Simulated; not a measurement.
Chalcopyrite CuGaS2 was calculated with BLYP (PAW).

Numerical settings: plane-wave cutoff 520 eV, 10×10×10 k mesh, Fermi–Dirac smearing 0.01 eV, no spin polarisation, scalar-relativistic PAW data made under PBE.

On both sides of the equilibrium volume: at 19.974 Å³/atom the pressure is 1.33 GPa and the direct gap at Γ 0.452 eV; at 20.790 Å³/atom they are -1.16 GPa and 0.275 eV. The fitted bulk modulus is 62.1 GPa.

**Question.** Work out the volume deformation potential of this gap and its pressure coefficient, in two ways.

**Answer.** a_V = dE_g/d ln V = (0.275 − 0.452)/ln(20.790/19.974) = -4.42 eV. Since dP = −B d ln V, dE_g/dP = −a_V/B = 71 meV/GPa. Straight from the pressures: (0.452 − 0.275)/(1.33 − (-1.16)) = 71 meV/GPa. At this level and over this range the gap at Γ widens under pressure.

Spin–orbit coupling is not included.

The program is a quantum-chemistry and plane-wave code.
